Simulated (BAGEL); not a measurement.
# SiNH4 (SMILES N[SiH2]): FCI/STO-3G (density fitting with qzvpp-jkfit)

What is the vertical electron affinity of SiNH4 at FCI/STO-3G (density fitting with qzvpp-jkfit)? 

The results are computed with BAGEL 1.2.2.

### Step 1. The structure to begin with

SiNH4: 6 atoms, total charge 0, spin state doublet. SMILES: `N[SiH2]`. The coordinates come from a PBE0-D4/def2-TZVP relaxation. This is one conformer, not always the lowest.

Bond lengths: N1–Si2 1.725 Å, N1–H3 1.008 Å, N1–H4 1.008 Å, Si2–H5 1.493 Å, Si2–H6 1.493 Å. Angles: N1–Si2–H5 107.3°, N1–Si2–H6 107.3°, Si2–N1–H3 119.9°, Si2–N1–H4 119.9°, H5–Si2–H6 110.5°, H3–N1–H4 110.9°.

### Step 2. The energy at FCI/STO-3G (density fitting with qzvpp-jkfit)

The input, input.json:

```json
{ "bagel": [

{
  "title": "molecule",
  "basis": "sto-3g",
  "df_basis": "qzvpp-jkfit",
  "angstrom": true,
  "geometry": [
    { "atom": "N", "xyz": [   -0.062300,   -0.863500,    0.020900 ] },
    { "atom": "Si", "xyz": [    0.307400,    0.815300,    0.161600 ] },
    { "atom": "H", "xyz": [    0.565000,   -1.475900,   -0.476400 ] },
    { "atom": "H", "xyz": [   -0.503600,   -1.346500,    0.787600 ] },
    { "atom": "H", "xyz": [    0.657400,    1.307800,   -1.204100 ] },
    { "atom": "H", "xyz": [   -0.921600,    1.498900,    0.664300 ] }
  ]
},
{
  "title": "hf",
  "charge": 1
},
{
  "title": "fci",
  "nstate": 1,
  "ncore": 6,
  "nspin": 1
}

]}
```

Run with:

```bash
BAGEL_NUM_THREADS=1 BAGEL input.json > input.out
```

Standard output:

```text
* using 1 threads per process

  ===============================================================
  ===============================================================

  *** Geometry ***

  { "atom" : "N", "xyz" : [     -0.117730,     -1.631779,      0.039495 ] },
  { "atom" : "Si", "xyz" : [      0.580902,      1.540694,      0.305380 ] },
  { "atom" : "H", "xyz" : [      1.067695,     -2.789047,     -0.900266 ] },
  { "atom" : "H", "xyz" : [     -0.951666,     -2.544516,      1.488348 ] },
  { "atom" : "H", "xyz" : [      1.242306,      2.471384,     -2.275419 ] },
  { "atom" : "H", "xyz" : [     -1.741572,      2.832510,      1.255345 ] },

  Number of auxiliary basis functions:      277

  Since a DF basis is specified, we compute 2- and 3-index integrals:
    o Being stored without compression. Storage requirement is 0.001 GB

  Number of basis functions:       18
  Number of electrons      :       25

    * METHOD: MOLECULE                             0.06

  *** RHF ***

  === Nuclear Repulsion ===
    57.5910712154

      * DIIS with orbital gradients will be used.

  === RHF iteration (sto-3g) ===
      0       -341.40130817          0.01599330           0.00
      1       -341.42890397          0.00765673           0.00
      2       -341.43415618          0.00144750           0.00
      3       -341.43444506          0.00036831           0.00
      4       -341.43447843          0.00010798           0.00
      5       -341.43448165          0.00002804           0.00
      6       -341.43448185          0.00000325           0.00
      7       -341.43448186          0.00000051           0.00
      8       -341.43448186          0.00000017           0.00
      9       -341.43448186          0.00000008           0.00
     10       -341.43448186          0.00000003           0.00
     11       -341.43448186          0.00000001           0.00
    * SCF iteration converged.

    * Permanent dipole moment:
           (   -0.647261,    -0.263569,    -0.520102) a.u.

    * METHOD: HF                                   0.09

  ---------------------------
        FCI calculation
  ---------------------------

  Performs exactly the same way as Knowles & Handy 1984 CPL

  o alpha-beta strings
      length:          1716
  o size of the space
      determinant space:  731808
      spin-adapted space: 339768

  o single displacement lists (alpha)
      length:         33264
  o single displacement lists (beta)
      length:         38808

     guess   0:   closed 111111......         open ......1.....

  === FCI iteration ===

      0  0      -341.58527104     5.41e-04      2.02
      1  0      -341.70016687     2.39e-04      2.00
      2  0      -341.71626388     1.03e-04      2.00
      3  0      -341.71879292     4.05e-05      2.00
      4  0      -341.71914613     1.56e-05      2.01
      5  0      -341.71920138     5.80e-06      1.79
      6  0      -341.71920962     2.49e-06      2.00
      7  0      -341.71921104     1.11e-06      1.99
      8  0      -341.71921129     4.61e-07      1.99
      9  0      -341.71921134     1.96e-07      1.90
     10  0      -341.71921135     8.99e-08      1.82
     11  0      -341.71921135     4.47e-08      1.65
     12  0      -341.71921135     2.17e-08      1.73
     13  0      -341.71921135     9.34e-09      1.90
     14  0      -341.71921135     3.95e-09      1.88
     15  0      -341.71921135     1.64e-09      1.76
     16  0      -341.71921135     6.90e-10      1.86
     17  0      -341.71921135     2.95e-10      1.82
     18  0      -341.71921135     1.24e-10      1.79
     19  0 *    -341.71921135     4.84e-11      1.53

     * ci vector, state   0, <S^2> = 0.7500
       222222a.....     0.9520041212
       2a22222.....     0.0673005201
       22222a2.....     0.0607755400
       2222.2a..2..     0.0563096643
       2222.2a.2...     0.0555692042
       22.222a....2     0.0543408401

    * METHOD: FCI                                 38.27

  ===============================================================
```

Wall time 39 s (1 thread of Intel Xeon Platinum 8375C at 2.90GHz (Ice Lake), shared host); peak memory 1.1 GiB.

### Step 3. The singlet anion at the same level

The input, fci.json:

```json
{ "bagel": [

{
  "title": "molecule",
  "basis": "sto-3g",
  "df_basis": "qzvpp-jkfit",
  "angstrom": true,
  "geometry": [
    { "atom": "N", "xyz": [      -0.062300,      -0.863500,       0.020900 ] },
    { "atom": "Si", "xyz": [       0.307400,       0.815300,       0.161600 ] },
    { "atom": "H", "xyz": [       0.565000,      -1.475900,      -0.476400 ] },
    { "atom": "H", "xyz": [      -0.503600,      -1.346500,       0.787600 ] },
    { "atom": "H", "xyz": [       0.657400,       1.307800,      -1.204100 ] },
    { "atom": "H", "xyz": [      -0.921600,       1.498900,       0.664300 ] }
  ]
},

{ "title": "hf", "charge": -1 },

{ "title": "fci", "nstate": 1, "charge": -1, "ncore": 6 }

]}
```

Run with:

```bash
BAGEL_NUM_THREADS=1 BAGEL fci.json > fci.out
```

Standard output:

```text
* using 1 threads per process

  ===============================================================
  ===============================================================

  *** Geometry ***

  { "atom" : "N", "xyz" : [     -0.117730,     -1.631779,      0.039495 ] },
  { "atom" : "Si", "xyz" : [      0.580902,      1.540694,      0.305380 ] },
  { "atom" : "H", "xyz" : [      1.067695,     -2.789047,     -0.900266 ] },
  { "atom" : "H", "xyz" : [     -0.951666,     -2.544516,      1.488348 ] },
  { "atom" : "H", "xyz" : [      1.242306,      2.471384,     -2.275419 ] },
  { "atom" : "H", "xyz" : [     -1.741572,      2.832510,      1.255345 ] },

  Number of auxiliary basis functions:      277

  Since a DF basis is specified, we compute 2- and 3-index integrals:
    o Being stored without compression. Storage requirement is 0.001 GB

  Number of basis functions:       18
  Number of electrons      :       25

    * METHOD: MOLECULE                             0.07

  *** RHF ***

  === Nuclear Repulsion ===
    57.5910712154

      * DIIS with orbital gradients will be used.

  === RHF iteration (sto-3g) ===
      0       -341.35013766          0.01863191           0.00
      1       -341.38846464          0.00349490           0.00
      2       -341.39054758          0.00092746           0.00
      3       -341.39080517          0.00013964           0.00
      4       -341.39081615          0.00003285           0.01
      5       -341.39081680          0.00000492           0.00
      6       -341.39081681          0.00000062           0.00
      7       -341.39081681          0.00000012           0.00
      8       -341.39081681          0.00000002           0.00
      9       -341.39081681          0.00000001           0.00
    * SCF iteration converged.

    * Permanent dipole moment:
           (    0.181834,     1.036943,     0.047626) a.u.

    * METHOD: HF                                   0.08

  ---------------------------
        FCI calculation
  ---------------------------

  Performs exactly the same way as Knowles & Handy 1984 CPL

  o alpha-beta strings
      length:          1584
  o size of the space
      determinant space:  627264
      spin-adapted space: 169884

  o single displacement lists (alpha)
      length:         33264
  o single displacement lists (beta)
      length:         33264

     guess   0:   closed 1111111.....         open ............

  === FCI iteration ===

      0  0      -341.39081681     5.19e-04      1.66
      1  0      -341.48143026     1.80e-04      1.56
      2  0      -341.48862130     6.34e-05      1.50
      3  0      -341.48936001     2.35e-05      1.57
      4  0      -341.48945863     8.57e-06      1.41
      5  0      -341.48947188     3.32e-06      1.46
      6  0      -341.48947381     1.29e-06      1.43
      7  0      -341.48947410     4.77e-07      1.42
      8  0      -341.48947413     1.80e-07      1.35
      9  0      -341.48947414     6.15e-08      1.43
     10  0      -341.48947414     2.06e-08      1.41
     11  0      -341.48947414     7.39e-09      1.41
     12  0      -341.48947414     2.61e-09      1.39
     13  0      -341.48947414     9.79e-10      1.52
     14  0      -341.48947414     3.81e-10      1.49
     15  0      -341.48947414     1.55e-10      1.55
     16  0 *    -341.48947414     5.99e-11      1.34

     * ci vector, state   0, <S^2> = 0.0000
       2222222.....     0.9680341225

    * METHOD: FCI                                 25.58

  ===============================================================
```

Wall time 26 s (1 thread of Intel Xeon Platinum 8375C at 2.90GHz (Ice Lake), shared host); peak memory 0.95 GiB.

### Step 4. Results

Level: FCI/STO-3G (density fitting with qzvpp-jkfit), 6 core orbitals frozen.

```
                                         quantity          value
                      doublet SiNH4: total energy  -341.71921 Eh
                      singlet anion: total energy  -341.48947 Eh
vertical electron affinity (to the singlet anion)      -6.251 eV
```

In words: The anion lies 6.25 eV (144 kcal/mol) above the neutral: the electron isn't bound at this level, and such a value depends on the basis. Without diffuse functions anions come out too high. In a minimal basis such a difference can be off by several eV, whatever the method.
